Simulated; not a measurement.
**Ta3Ru: from a trial structure to a relaxed crystal**

The calculation used an electronic-structure code, DFT PBE, scalar-relativistic, plane waves, PAW.

Ta3Ru was placed on the Na3As structure type (P6_3/mmc, No. 194), with Ru in place of As, Ta in place of Na, at a guessed volume.

Input of the last, converged step (default PAW datasets):

```yaml
crystal:
  lattice:
    - [4.6111710674, 0.0, 0.0]
    - [-2.3055855337, 3.9933912856, 0.0]
    - [0.0, 0.0, 7.8465452902]
  atoms:
    - { symbol: Ta, position: [0.0, 0.0, 0.25] }
    - { symbol: Ta, position: [0.0, 0.0, 0.75] }
    - { symbol: Ta, position: [0.3333333333, 0.6666666667, 0.5672913549] }
    - { symbol: Ta, position: [0.6666666667, 0.3333333333, 0.0672913549] }
    - { symbol: Ta, position: [0.3333333333, 0.6666666667, 0.9327086451] }
    - { symbol: Ta, position: [0.6666666667, 0.3333333333, 0.4327086451] }
    - { symbol: Ru, position: [0.3333333333, 0.6666666667, 0.25] }
    - { symbol: Ru, position: [0.6666666667, 0.3333333333, 0.75] }
basis:
  ecutwfc: 420
kpoints:
  mp_grid: { grid: [12, 12, 6] }
hamiltonian:
  xc: pbe
scf:
  occupations: { method: gaussian, width: 0.1 }
output:
  forces: true
  stress: true
  eigenvalues: true
relax:
  adjacent_minimum: "off"
  f_tol: 0.01
  max_steps: 80
  cell: { stress_tol: 0.05 }
```

Launched as:

```bash
dft run input.yaml --threads 1 --pin off --max-ram 2560MiB --backend cpu --events-out ev --progress --plain --runs-dir out
```

Time: 2.4 min on 1 thread of Intel(R) Xeon(R) 6975P-C (Granite Rapids), on a shared host, peak memory 0.81 GiB.

The program printed at the end:

```
SCF converged after 8 iterations
Free energy (F): -71350.159827 eV
Harris-Foulkes:  -71350.159827 eV  (|F-HF|=1.46e-11)
Internal energy: -71350.127210 eV  (E = F + TS)
E sigma→0 (E₀):  -71350.143518 eV
Entropy (-TS):   -0.032617 eV (-4.077 meV/atom)
Fermi energy:    18.441534 eV
--- Per-component energies (eV) ---
  E_band       = -938.606630
  E_kinetic    = 3219.008050
  E_local      = -6987.568951  (includes V_loc(G=0)·N_el)
  E_nonlocal   = 772.561402
  E_hartree    = 2438.456815
  E_xc         = -1689.725764
  E_vxc        = -1699.886726  (∫ρ·V_xc dr)
  E_paw        = -57300.131353  (= ΣΔE_a)
  E_vpaw       = -1119.634558  (= ΣTr[D̂ρ^β])
  E_aug_tail   = 0.000523  (compensation charges beyond the density's cutoff)
  E_ewald      = -11802.727933
  E_smearing   = -0.032617  (= −TS)
  E_closure    = 0.000000  (closes the sum)
  Σ components = -71350.159827   (vs F -71350.159827, Δ=0.00e0)
--- Forces (eV/Å), atoms counted from 1 ---
  atom   1  Ta     0.00000000     0.00000000     0.00000000
  atom   2  Ta     0.00000000     0.00000000     0.00000000
  atom   3  Ta     0.00000000     0.00000000    -0.00083852
  atom   4  Ta     0.00000000     0.00000000    -0.00083852
  atom   5  Ta     0.00000000     0.00000000     0.00083852
  atom   6  Ta     0.00000000     0.00000000     0.00083852
  atom   7  Ru     0.00000000     0.00000000     0.00000000
  atom   8  Ru     0.00000000     0.00000000     0.00000000
  max |Σ_I F_I| component: 1.85e-17 eV/Å
--- Stress (GPa, compression-positive) ---
       -0.008125       0.000000       0.000000
        0.000000      -0.008125       0.000000
        0.000000       0.000000       0.008057
  P = ⅓ Tr σ = -0.0027 GPa (-0.027 kbar)
--- Relaxed structure (5 steps of the walk, 4 accepted, 1 SCFs on fresh bases) ---
  F+E_penalty+E_count = -71350.15982654 eV   max|allowed force component| = 8.385e-4 eV/Å   (the final SCF, on the basis selected at the relaxed cell)
  cell:  # Å, volume = 144.6021 Å³
    - [4.592274, 0.000000, 0.0]
    - [-2.296137, 3.977026, 0.000000]
    - [0.0, 0.000000, 7.917506]
  atoms:
    - { symbol: Ta, position: [0.000000, 0.000000, 0.25] }
    - { symbol: Ta, position: [0.000000, 0.000000, 0.750000] }
    - { symbol: Ta, position: [0.333333, 0.666667, 0.566273] }
    - { symbol: Ta, position: [0.666667, 0.333333, 0.066273] }
    - { symbol: Ta, position: [0.333333, 0.666667, 0.933727] }
    - { symbol: Ta, position: [0.666667, 0.333333, 0.433727] }
    - { symbol: Ru, position: [0.333333, 0.666667, 0.25] }
    - { symbol: Ru, position: [0.666667, 0.333333, 0.750000] }
```

Absolute energies hang on the potentials; compare differences alone.

The result has space group P6_3/mmc (No. 194). Ta on Wyckoff site b (2 atoms of the primitive cell) has 3 Ru at 2.65 Å and 6 Ta at 3.02 Å; Ta on Wyckoff site f (4 atoms of the primitive cell) has 1 Ru at 2.50 Å, 7 Ta at 2.85–3.02 Å and 3 Ru at 3.02 Å; around Ru lie 5 Ta at 2.50–2.65 Å and 6 Ta at 3.02 Å.

Against the elements it lies at 0.09 eV/atom. Formation energies are uncorrected and refer to the elements' standard structures at the same level.

For metals, differences of a few meV/atom aren't resolved. Spin–orbit coupling is left out.

A structure relaxed within its symmetry needn't be a true minimum.